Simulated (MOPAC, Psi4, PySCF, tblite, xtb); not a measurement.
Dimer CH4 ··· ClF (SMILES C and FCl) at R = 3.73 Å between the centres of mass, closest contact 2.83 Å (lowest of the rigid-body minima from ten starts at GFN2-xTB). Geometry in Å and degrees:

```
C
H 1 1.0891
H 1 1.0891 2 109.47
H 1 1.0891 2 109.47 3 120.00
H 1 1.0891 2 109.47 3 -120.00
Cl 2 2.8317 1 97.31 3 58.73
F 6 1.6409 2 164.64 1 175.67
```

Computed with: GFN2-xTB (tblite); SAPT0/jun-cc-pVDZ, frozen core (Psi4); BLYP/def2-TZVP, counterpoise-corrected (Psi4); BLYP-D3(BJ)/def2-TZVP, counterpoise-corrected (Psi4); PBE/def2-TZVP, counterpoise-corrected (Psi4); PBE-D3(BJ)/def2-TZVP, counterpoise-corrected (Psi4); HF/aug-cc-pVTZ, counterpoise-corrected (Psi4); MP2/aug-cc-pVTZ = DF-MP2/aug-cc-pVTZ, frozen core, counterpoise-corrected run with Psi4; SCS-MP2/aug-cc-pVTZ = DF-SCS-MP2/aug-cc-pVTZ, frozen core, counterpoise-corrected (Psi4 1.11); PM7, restricted, heats of formation (MOPAC); AM1, restricted, heats of formation (MOPAC); GFN1-xTB (xtb); RKS-B3LYP/6-31G* = restricted B3LYP/6-31G*, spherical d, no counterpoise correction in PySCF; RMP2/3-21G = restricted MP2 (frozen core)/3-21G, no counterpoise correction (PySCF 2.14.0); RKS-M06-2X/6-31G* = PySCF 2.14.0 with restricted M06-2X/6-31G*, spherical d, no counterpoise correction; RKS-LDA (SVWN5)/6-31G* = restricted LDA (SVWN5)/6-31G*, spherical d, no counterpoise correction (PySCF).

Task: What interaction energy does each level give?

Result: 
```
method                  E_int / kcal/mol
----------------------  ----------------
RKS-LDA (SVWN5)/6-31G*             -3.30
PBE-D3(BJ)/def2-TZVP               -1.61
RKS-M06-2X/6-31G*                  -1.56
PM7                                -1.55
MP2/aug-cc-pVTZ                    -1.33
BLYP-D3(BJ)/def2-TZVP              -1.28
GFN2-xTB                           -0.89
PBE/def2-TZVP                      -0.84
SCS-MP2/aug-cc-pVTZ                -0.81
GFN1-xTB                           -0.63
RMP2/3-21G                         -0.60
RKS-B3LYP/6-31G*                   -0.42
SAPT0/jun-cc-pVDZ                  -0.35
AM1                                -0.14
BLYP/def2-TZVP                      0.31
HF/aug-cc-pVTZ                      0.72
```
